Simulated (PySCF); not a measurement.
C$_{2}$H$_{6}$S, charge -1, doublet, at the geometry of the source list (a state made from the parent by changing its charge; the spin is typed, not shown lowest) (in this run its highest filled SCF level lies above zero, so its values depend strongly on the basis, on diffuse functions most of all). Base run: PBE0/3-21G (PySCF).

Geometry (Å):
```xyz
9

C      1.2892     0.4196     0.2265
S      0.0288     0.5294    -1.0726
C     -1.2886    -0.4075    -0.2510
H      1.5364    -0.6231     0.4060
H      2.1624     0.9518    -0.1341
H      0.9172     0.8864     1.1344
H     -0.9462    -1.4197    -0.0539
H     -2.1339    -0.4267    -0.9298
H     -1.5655     0.0898     0.6746
```
Charge -1, spin multiplicity 2.
Orbitals are unrestricted.
All else is at PySCF's defaults.
Base energy -475.20710 Eh.

Each row names what was changed in the base input (with any setting that the change needs).

```json
[
 {"change": "base", "ΔE vs base (kcal/mol)": "0.000", "<S^2>": "0.752", "SCF cycles": "9"},
 {"change": "charge = 0; multiplicity = 3", "ΔE vs base (kcal/mol)": "40.49", "<S^2>": "2.002", "SCF cycles": "9"},
 {"change": "charge = 1; multiplicity = 2; reference = restricted open-shell", "ΔE vs base (kcal/mol)": "107.8", "<S^2>": "0.750", "SCF cycles": "8"},
 {"change": "charge = 0; multiplicity = 1", "ΔE vs base (kcal/mol)": "-94.6", "<S^2>": "0.000", "SCF cycles": "8"},
 {"change": "charge = -1; multiplicity = 6", "ΔE vs base (kcal/mol)": "352.2", "<S^2>": "8.754", "SCF cycles": "12"},
 {"change": "charge = 1; multiplicity = 2", "ΔE vs base (kcal/mol)": "107.4", "<S^2>": "0.752", "SCF cycles": "10"},
 {"change": "charge = -2; multiplicity = 1", "ΔE vs base (kcal/mol)": "248.8", "<S^2>": "0.000", "SCF cycles": "11"},
 {"change": "reference = restricted open-shell", "ΔE vs base (kcal/mol)": "0.270", "<S^2>": "0.750", "SCF cycles": "9"},
 {"change": "charge = -1; multiplicity = 4", "ΔE vs base (kcal/mol)": "139.6", "<S^2>": "3.753", "SCF cycles": "11"},
 {"change": "charge = 0; multiplicity = 3; reference = restricted open-shell", "ΔE vs base (kcal/mol)": "40.95", "<S^2>": "2.000", "SCF cycles": "9"}
]
```

Open shells are given as the SCF converged; they aren't shown to be the lowest states, and a large step between rows can be another state.

All states are at the same geometry, so the differences are vertical. Another spin state of an ion may lie lower. Anions depend strongly on diffuse functions, and one that lies above the neutral species isn't bound at this level. A row whose <S^2> is well above S(S+1) is a mixture of spin states.
